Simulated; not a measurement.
The input (input.yaml):

```yaml
crystal:
  periodic: [false, false, false]
  atoms:
    - { symbol: H, position_ang: [-0.04, 0.1313, -0.2278] }
    - { symbol: "N", position_ang: [1.0763, -0.4923, 0.1414] }
    - { symbol: S, position_ang: [-1.6237, 0.8715, -0.6318] }
    - { symbol: H, position_ang: [1.2859, -1.1111, -0.6351] }
    - { symbol: H, position_ang: [0.797, -1.0683, 0.9292] }
    - { symbol: H, position_ang: [-1.4955, 1.669, 0.4241] }
magnetization:
  spin_polarized: true
  initial_magnetization: 1
basis:
  gaussian: { orbitals: cc-pVDZ }
hamiltonian:
  xc: cam_b3lyp
  dispersion: d4
md:
  timestep: 0.5
  n_steps: 150
  ensemble: nve
  temperature: 1000.0
  initial_velocities: maxwell_boltzmann
  seed: 312065
```

Launched with:

```bash
$ dft run input.yaml --threads 1 --pin off --max-ram 2048MiB --backend cpu --events-out ev --progress --plain --runs-dir out
```

Hardware: 1 thread of Arm Neoverse V2, on a shared host.

Roughly how long does this run take, and how much memory?

5.3 min, with a peak of 0.12 GiB, for 151 ionic steps.
